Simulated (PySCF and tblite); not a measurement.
C₃H₄FN, numbered as in [N:1]#[C:2][CH2:3][CH2:4][F:5]. Geometries PBE0-D3(BJ)/def2-SVP; weights from PBE0-D3(BJ)/def2-TZVP energies and GFN2-xTB thermal corrections, with symmetry numbers and mirror pairs. Conformers within 4 kcal/mol (GFN2-xTB free energy) were kept, 7 at most. GIAO shieldings: PBE0/pcSseg-2. Shifts are against TMS (¹H), TMS (¹³C), CFCl3 (¹⁹F), NH3 (¹⁵N) at the same level. Run with PySCF (density fitting) and tblite.

Torsions listed: C2–C3–C4–F5. Of a mirror pair one member is shown.

```tsv
conformer	shape	point group	mirror pair	ΔE(DFT)	Δ(G−E) at 260 K	δ C2 (ppm)
1	180°	Cs	no	0.00	0.00	122.4
2	62°	C1	yes	0.61	0.00	124.7
```

Energies in kcal/mol; the thermal term leaves out symmetry numbers and mirror images.

**Question.** Work out the weights at 260 K and the ¹³C shift of C2 under fast exchange.

**Answer.** RT = 0.517 kcal/mol. Each conformer gets RT ln(σ/g), with σ the rotational symmetry number and g = 2 for a mirror pair: 1: σ = 1, g = 1, G = 0.00 + 0.00 + 0.00 = 0.00, 0.00 above the lowest, exp(−ΔG/RT) = 1.000; 2: σ = 1, g = 2, G = 0.61 + 0.00 − 0.36 = 0.25, 0.25 above the lowest, exp(−ΔG/RT) = 0.614. The sum is 1.614, so the weights are 62.0, 38.0 %. The averaged shift is 123.3 ppm. At 298.15 K it is 123.4 ppm. At 298.15 K the leading conformer alone gives 122.4 ppm and bare DFT energies give 123.0 ppm.


¹⁵N shifts are against a computed isolated NH3 molecule, about 20 ppm from the liquid.

Cost: the run behind this (9 atoms in its input) took 63 s of wall time on one thread of Arm Neoverse V2. The host was shared with other jobs, which can slow a run.
